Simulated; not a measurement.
Reaction (isomerisation): `FC1COC1` → `FC1CCO1`

Computed with an electronic-structure code on PBE0-D4/def2-TZVP structures; ΔE is electronic, products minus reactants. CBS: MP2 limit from def2 TZ/QZ plus the TZ coupled-cluster correction, frozen cores. Functionals use def2-TZVPP.

`FC1COC1`:

```xyz
10

F     0.153   -1.892    0.146
C    -0.087   -0.653   -0.390
C     1.004    0.388   -0.171
O     0.053    1.300    0.399
C    -0.953    0.278    0.450
H    -0.408   -0.789   -1.424
H     1.754    0.058    0.557
H     1.496    0.802   -1.055
H    -1.109   -0.103    1.465
H    -1.903    0.610    0.024
```

`FC1CCO1`:

```xyz
10

F     1.473   -0.835    1.229
C     0.270   -0.837    0.571
C     0.299   -0.065   -0.741
C    -0.625    0.910   -0.007
O    -0.629    0.059    1.157
H    -0.089   -1.870    0.588
H     1.286    0.309   -1.004
H    -0.146   -0.584   -1.589
H    -1.630    1.019   -0.420
H    -0.208    1.895    0.215
```

```json
{"level": "PBE-D4", "ΔE (kcal/mol)": "-10.0"}
{"level": "r2SCAN-D4", "ΔE (kcal/mol)": "-10.4"}
{"level": "HF/def2-TZVPP", "ΔE (kcal/mol)": "-9.4"}
{"level": "MP2/def2-TZVPP", "ΔE (kcal/mol)": "-10.5"}
{"level": "CCSD(T)/def2-TZVPP", "ΔE (kcal/mol)": "-10.0"}
{"level": "MP2/def2-QZVPP", "ΔE (kcal/mol)": "-10.4"}
{"level": "HF/CBS(def2)", "ΔE (kcal/mol)": "-9.4"}
{"level": "MP2/CBS(def2)", "ΔE (kcal/mol)": "-10.3"}
```

Q: What does CCSD(T)/CBS give? (Estimate.)

A: the program gave: -9.9 kcal/mol. The listed levels differ from it by -0.1, -0.5, 0.5, -0.6, -0.1, -0.5, 0.5, -0.4 kcal/mol.

Largest T1 diagnostic among the species: 0.012.

CCSD(T)/CBS has its own doubt, a few kJ/mol and more with outer-core shells, so smaller differences from it don't rank the levels.

Wall-clock times of runs on species here (10 atoms): PBE-D4/def2-TZVPP single point (2 runs), 1.5 to 2.1 s each; PBE0-D4/def2-TZVPP single point (2 runs), 1.6 to 2 s each; r2SCAN-D4/def2-TZVPP single point (2 runs), 2.7 to 4 s each; PBE0-D4/def2-TZVP relaxation (2 runs), 18 to 19 s each; CCSD(T)/def2-TZVPP single point (2 runs), 78 s to 1.8 min each; PBE0-D4/def2-TZVP vibrational analysis, 95 s. They ran on 4 threads of Arm Neoverse V1 or Arm Neoverse V2. The hosts were shared with other jobs. The program was a development build.
